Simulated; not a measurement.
Results of PBE-D3(BJ) (PAW) for 2H MoTe2.

Problem. Estimate the interlayer binding energy, layer repeat distance and gap between the layers that the calculation returns.

Solution. 
- interlayer binding energy = 38.1 meV/Å²
- layer repeat distance = 6.848 Å
- gap between the layers = 3.214 Å

Note: a distance lies near a switch of the dispersion term, which can move the cell.

Spin–orbit coupling is not included.

Static lattice: no zero-point or thermal effects.

Cost on a shared machine: roughly 5 core-minutes.
